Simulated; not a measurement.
# CHN: ladder of methods at one geometry in Python

Aim: a ladder of methods at one geometry, for CHN, run from a script. SMILES: C#N.

All numbers are computed with an electronic-structure code through its Python package. The levels of theory stand in the script.

### 1 The system

Bond lengths: C1–N2 1.138 Å, C1–H3 1.059 Å. Angles: N2–C1–H3 179.9°.

No structure file is read: the coordinates are typed or built in the script.

### 2 The script

run_methods.py

```python
'''One geometry of CHN, method by method.'''

from pathlib import Path

import dft
from ase import Atoms
import numpy as np

atoms = Atoms(['C', 'N', 'H'], positions=[
    [-0.00568, -0.02502, -0.00572],
    [0.25004, 1.05289, 0.25316],
    [-0.24436, -1.02787, -0.24745],
])
geometry = dft.Crystal.molecule_from_ase(atoms)

job = geometry.calculation().basis(gaussian='def2-SVP')

print('functional    E (Ha)        dipole (D)   HOMO (eV)  LUMO (eV)')
for name in ['r2scan0', 'revpbe', 'lda', 'blyp', 'pbe']:
    data = job.functional(name).forces().orbitals().run(runs_dir='runs').report
    lines = Path(data['orbitals_path']).read_text().splitlines()
    field_of = lambda key: [line.split('=')[1].strip() for line in lines if line.startswith(key)]
    orbitals = [(27.211386 * float(e), s, float(n)) for e, s, n in zip(field_of('Ene='), field_of('Spin='), field_of('Occup='))]
    homo = max(e for e, _, n in orbitals if n > 0.5)
    lumo = min(e for e, _, n in orbitals if n < 0.5)
    dipole = 4.803205 * np.linalg.norm(data['charge_distribution']['dipole_moment_e_ang'])
    print(f'{name:10s} {data["free_energy_ev"] / 27.211386246:14.6f} {dipole:9.3f} {homo:11.3f} {lumo:10.3f}')
```

### 3 The input behind the calls

The package turns the script's settings into the engine's input (first run):

```yaml
crystal:
  periodic: [false, false, false]
  atoms:
    - { symbol: C, position_ang: [-0.00568, -0.02502, -0.00572] }
    - { symbol: "N", position_ang: [0.25004, 1.05289, 0.25316] }
    - { symbol: H, position_ang: [-0.24436, -1.02787, -0.24745] }
basis:
  gaussian:
    orbitals: def2-SVP
hamiltonian:
  xc: r2scan0
output:
  orbitals: {}
  forces: true
```

### 4 The run

Started as:

```sh
$ python run_methods.py
```

The program printed:

```text
functional    E (Ha)        dipole (D)   HOMO (eV)  LUMO (eV)
r2scan0        -93.275905     2.958     -10.658      0.923
revpbe         -93.327823     2.723      -8.713     -0.347
lda            -92.535653     2.776      -8.759     -0.640
blyp           -93.327040     2.698      -8.607     -0.273
pbe            -93.235394     2.729      -8.732     -0.421
```

It took 1.8 s on 1 thread of Intel Xeon Platinum 8488C (Sapphire Rapids), shared host; peak memory 0.17 GiB.

### 5 Inputs of later runs

The engine's inputs for some of the other runs:

Run 3, against run 1:

```diff
@@ -11 +11 @@
-  xc: r2scan0
+  xc: lda
```

Run 4, against run 1:

```diff
@@ -11 +11 @@
-  xc: r2scan0
+  xc: blyp
```

Run 5, against run 1:

```diff
@@ -11 +11 @@
-  xc: r2scan0
+  xc: pbe
```

Lines on the test bed's own set-up are left out of the output.

### 6 Run by run

From the records of these 5 runs:

```tsv
run	functional	energy (eV)	SCF cycles	CPU time (s)
1	r2scan0	-2538.1667	13	0.49
2	revpbe	-2539.5794	14	0.2
3	lda	-2518.0234	14	0.14
4	blyp	-2539.5581	14	0.22
5	pbe	-2537.0643	14	0.2
```

Totals under unlike functionals or potentials can't be compared directly.

The fields below are those of run 1.

### 7 Orbitals and fields

The fields below are evaluated on a grid from the run's orbitals.

Frontier orbitals at r2SCAN0/def2-SVP, with the share of their density that lies nearest to each atom:

```tsv
orbital	energy (eV)	lies on
HOMO	-10.66	N2 55 %; C1 42 %
LUMO	0.92	N2 44 %; C1 40 %; H3 15 %
```

ELF in a plane through or near 3 of the atoms.

Ten even steps from '0' (0.00) to '9' (1.00):
```
0000000000000000000000000000
0000000000000000000000000000
0000000000000011000000000000
0000000000001222221110000000
0000000000112333222221000000
0000000112223554444554200000
0000002567665666656776521000
0000016899987678777898742000
0000038999996248754899853000
0000049999994517622799864100
0000049999994946515799864100
0000038999997347765899853000
0000016999987678777898742000
0000002567665666656776521000
0000000112223554444554200000
0000000000112333222221000000
0000000000001222221110000000
0000000000000011000000000000
0000000000000000000000000000
0000000000000000000000000000
```
The map spans 7.4 Å across and 5.2 Å up, centred on the molecule. Atoms in the plane (x, y in Å): C1 (0.0, 0.0), N2 (1.1, 0.0), H3 (-1.1, 0.0).

On the surface of density 0.002 e/bohr³ the electrostatic potential runs from -1.55 V near N2 to 2.48 V near H3.

### 8 Results

| quantity | value |
| --- | --- |
| runs compared | 5 |
| HOMO-LUMO gap of the mean field (r2SCAN0/def2-SVP) | 11.58 eV |

**Reading.** All 5 runs converged, in 13 to 14 cycles. Notes:
- The geometry is a force-field or estimated start, not a minimum of this method, and the basis set is short of its limit. A lower total doesn't mark the better method: functionals have no common bound, and MP2 and coupled cluster aren't variational.
- Levels such as HOMO and LUMO are orbital energies: with these approximate functionals they aren't the ionisation energy and electron affinity, and their gap isn't the fundamental gap.
